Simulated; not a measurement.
Input file:

```yaml
crystal:
  periodic: [false, false, false]
  atoms:
    - {symbol: Zr, position_ang: [0.000000, 0.000000, 0.000000]}
    - {symbol: H, position_ang: [0.000000, 0.000000, 1.451000]}
basis:
  gaussian: {orbitals: def2-TZVP}
magnetization: {spin_polarized: false, initial_magnetization: 3}
hamiltonian: {xc: hf}
output: {forces: true, orbitals: {seedname: orbitals}}
```

```sh
$ dft run in.yaml --threads 1 --pin off --events-out ev --progress --plain --max-ram 2393MiB
```

Problem. Roughly how long does this take on 1 thread of Arm Neoverse V1, shared host, and how much host memory?

Solution. 1.1 s wall and 0.07 GiB.

```
416 factors; integrals over basis functions are off by at most 6.2e-4 eV
mean field evaluation 1: about -1275.8203 eV, gradient 1.4e1 eV
mean field evaluation 2: about -1275.8271 eV, gradient 1.4e1 eV
mean field evaluation 4: about -1277.1945 eV, gradient 1.8e0 eV
mean field evaluation 8: about -1277.2954 eV, gradient 2.9e-1 eV
mean field evaluation 16: about -1277.3753 eV, gradient 6.4e-1 eV
mean field evaluation 32: about -1276.3427 eV, gradient 7.7e0 eV
mean field evaluation 64: about -1277.7113 eV, gradient 2.6e-1 eV
mean field evaluation 96: about -1277.4257 eV, gradient 2.6e0 eV
mean field evaluation 128: about -1277.7676 eV, gradient 3.7e-1 eV
mean field evaluation 160: about -1277.3213 eV, gradient 8.2e0 eV
mean field evaluation 192: about -1276.9563 eV, gradient 7.9e-1 eV
mean field evaluation 224: about -1277.7120 eV, gradient 9.7e-1 eV
mean field evaluation 256: about -1275.6875 eV, gradient 7.7e0 eV
mean field evaluation 288: about -1277.2964 eV, gradient 4.6e-4 eV
mean field -1277.77968119 eV, -46.9575371737 hartree, gradient 6.5e-6 eV, S^2 3.750000; 6 other end points of the search recorded, 0 dependent functions left out
the calculation of the forces begins
reference -1277.77968119 eV, -46.9575371737 hartree; 8, 5 occupied and 38, 41 virtual orbitals, 416 factors
Total energy: -1277.77968119 eV, -46.9575371737 hartree
Atom 0 at     0.000000     0.000000     0.000000 Å, force     0.000002    -0.000000    -9.253893 eV/Å
Atom 1 at     0.000000     0.000000     1.451000 Å, force    -0.000002    -0.000000     9.253893 eV/Å
Dipole moment:     0.000000    -0.000000    -0.264439 e Å
```

Forces (eV/Å):
```
Zr   0.000  0.000 -9.254
H    0.000  0.000  9.254
```
